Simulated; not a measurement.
# B3LYP/6-31G(d) (Cartesian functions) run of C5H10 (2-methyl-1-butene)

What is the vertical singlet–triplet gap of C5H10 (2-methyl-1-butene) at B3LYP/6-31G* (Cartesian functions)? 

The results are computed with an electronic-structure code.

21 further runs of the same task are left out: 21 set aside as unsound or not needed. Runs told in other sessions of the task aren't counted.

### 1 The structure to begin with

The species is C5H10 (15 atoms), meant as a singlet with charge 0. As SMILES, `C=C(C)CC`. The shape is that of a PBE0-D4/def2-TZVP optimisation. This is one conformer, not always the lowest.

Bond lengths: C1–C2 1.329 Å, C2–C3 1.497 Å, C2–C4 1.502 Å, C4–C5 1.525 Å, C1–H6 1.085 Å, C1–H7 1.085 Å, C3–H8 1.091 Å, C3–H9 1.094 Å, C3–H10 1.095 Å, C4–H11 1.093 Å, C4–H12 1.098 Å, C5–H13 1.093 Å, C5–H14 1.092 Å, C5–H15 1.092 Å. Some angles: C1–C2–C3 121.8°, C1–C2–C4 121.5°, C3–C2–C4 116.7°, C2–C4–C5 113.7°, C2–C1–H6 121.4°, C2–C1–H7 121.6°, C2–C3–H8 111.5°, C2–C3–H9 111.4°, C2–C3–H10 110.7°, C2–C4–H11 109.0°.

### 2 The energy at B3LYP/6-31G(d) (Cartesian functions)

Contents of molecule.yaml:

```yaml
crystal:
  periodic: [false, false, false]
  atoms:
    - {symbol: C, position_ang: [-0.790900, 0.392620, 1.717360]}
    - {symbol: C, position_ang: [-0.538220, 0.024840, 0.465090]}
    - {symbol: C, position_ang: [-1.438320, 0.409310, -0.666970]}
    - {symbol: C, position_ang: [0.666100, -0.802210, 0.117660]}
    - {symbol: C, position_ang: [1.657750, -0.088760, -0.795580]}
    - {symbol: H, position_ang: [-0.135290, 0.106820, 2.533010]}
    - {symbol: H, position_ang: [-1.661170, 0.989040, 1.969480]}
    - {symbol: H, position_ang: [-2.313060, 0.956470, -0.313870]}
    - {symbol: H, position_ang: [-0.917070, 1.038020, -1.395120]}
    - {symbol: H, position_ang: [-1.781430, -0.478710, -1.208720]}
    - {symbol: H, position_ang: [1.170050, -1.103310, 1.039900]}
    - {symbol: H, position_ang: [0.332180, -1.725050, -0.373810]}
    - {symbol: H, position_ang: [2.007240, 0.840290, -0.338620]}
    - {symbol: H, position_ang: [2.528720, -0.719110, -0.987990]}
    - {symbol: H, position_ang: [1.213420, 0.159730, -1.761810]}
basis:
  gaussian: {orbitals: "6-31G*"}
magnetization: {spin_polarized: false, initial_magnetization: 0}
hamiltonian: {xc: {name: B3LYP}}
accuracy: high
output: {orbitals: {seedname: orbitals}}
```

Run with:

```console
$ dft run molecule.yaml --threads 1 --pin off --max-ram 3480MiB --events-out events.jsonl --progress --plain --runs-dir runs
```

The log of the run:

```text
Warning: RAYON_NUM_THREADS=1 ignored (pool sized by the plan → 1); use --threads N
Functional definition: B3LYP
  name "B3LYP"
  parameter a0 = 0.2
  parameter ax = 0.72
  parameter ac = 0.81
  exchange = (1 - a0 - ax)*slater_x + ax*b88_x + a0*exact_x
  correlation = (1 - ac)*vwn_rpa_c + ac*lyp_c
2360 factors; integrals over basis functions are off by at most 2.9e-9 eV
mean field evaluation 1: about -5339.0996 eV, gradient 6.0e1 eV
mean field evaluation 2: about -5336.8892 eV, gradient 6.6e1 eV
mean field evaluation 4: about -5347.8453 eV, gradient 4.2e0 eV
mean field evaluation 8: about -5348.0995 eV, gradient 2.0e-1 eV
mean field evaluation 16: about -5348.0996 eV, gradient 1.5e-5 eV
mean field -5348.09961639 eV, -196.5390358301 hartree, gradient 4.4e-8 eV, S^2 0.000000; 0 other end points of the search recorded, 0 dependent functions left out
reference -5348.09965535 eV, -196.5390372619 hartree; 20, 20 occupied and 75, 75 virtual orbitals, 2360 factors
Total energy: -5348.09965535 eV, -196.5390372619 hartree
```

Wall time 9.3 s (1 thread of Arm Neoverse V2, shared host); peak memory 0.35 GiB.

### 3 The triplet at the same level

Contents of run.yaml:

```yaml
crystal:
  periodic: [false, false, false]
  atoms:
    - symbol: C
      position_ang: [-0.790900, 0.392620, 1.717360]
    - symbol: C
      position_ang: [-0.538220, 0.024840, 0.465090]
    - symbol: C
      position_ang: [-1.438320, 0.409310, -0.666970]
    - symbol: C
      position_ang: [0.666100, -0.802210, 0.117660]
    - symbol: C
      position_ang: [1.657750, -0.088760, -0.795580]
    - symbol: H
      position_ang: [-0.135290, 0.106820, 2.533010]
    - symbol: H
      position_ang: [-1.661170, 0.989040, 1.969480]
    - symbol: H
      position_ang: [-2.313060, 0.956470, -0.313870]
    - symbol: H
      position_ang: [-0.917070, 1.038020, -1.395120]
    - symbol: H
      position_ang: [-1.781430, -0.478710, -1.208720]
    - symbol: H
      position_ang: [1.170050, -1.103310, 1.039900]
    - symbol: H
      position_ang: [0.332180, -1.725050, -0.373810]
    - symbol: H
      position_ang: [2.007240, 0.840290, -0.338620]
    - symbol: H
      position_ang: [2.528720, -0.719110, -0.987990]
    - symbol: H
      position_ang: [1.213420, 0.159730, -1.761810]
basis:
  gaussian:
    orbitals: "6-31G*"
output: {orbitals: {seedname: orbitals}}
magnetization:
  spin_polarized: true
  initial_magnetization: 2
hamiltonian:
  xc: {name: B3LYP}
accuracy: high
```

Run with:

```console
$ dft run run.yaml --threads 1 --pin off --max-ram 3480MiB --events-out events.jsonl --progress --plain --runs-dir runs
```

The log of the run:

```text
Warning: RAYON_NUM_THREADS=1 ignored (pool sized by the plan → 1); use --threads N
[... 7 set-up lines as earlier in the session ...]
2360 factors; integrals over basis functions are off by at most 2.9e-9 eV
mean field evaluation 1: about -5334.6493 eV, gradient 4.2e1 eV
mean field evaluation 2: about -5331.9795 eV, gradient 4.7e1 eV
mean field evaluation 4: about -5343.3876 eV, gradient 1.4e0 eV
mean field evaluation 8: about -5343.6116 eV, gradient 7.2e-2 eV
mean field evaluation 16: about -5343.6117 eV, gradient 6.6e-5 eV
mean field -5343.61167447 eV, -196.3741070066 hartree, gradient 9.1e-8 eV, S^2 2.006652; 0 other end points of the search recorded, 0 dependent functions left out
reference -5343.61171418 eV, -196.3741084662 hartree; 21, 19 occupied and 74, 76 virtual orbitals, 2360 factors
Total energy: -5343.61171418 eV, -196.3741084662 hartree
```

It took 16 s on 1 thread of Arm Neoverse V2, shared host; peak memory 0.5 GiB.

### 4 Results

Level: B3LYP/6-31G* (Cartesian functions).

| quantity | value |
| --- | --- |
| singlet: total energy | -196.53904 Eh |
| singlet: HOMO energy | -6.52 eV |
| singlet: LUMO energy | 0.87 eV |
| singlet: HOMO–LUMO gap | 7.39 eV |
| triplet: total energy | -196.37411 Eh |
| triplet: HOMO energy (highest over α and β) | -2.09 eV |
| triplet: ⟨S²⟩ | 2.007 |
| vertical energy of the triplet above the singlet | 4.488 eV |

**Reading.** At this shape the triplet lies 4.49 eV (433 kJ/mol) above the singlet.
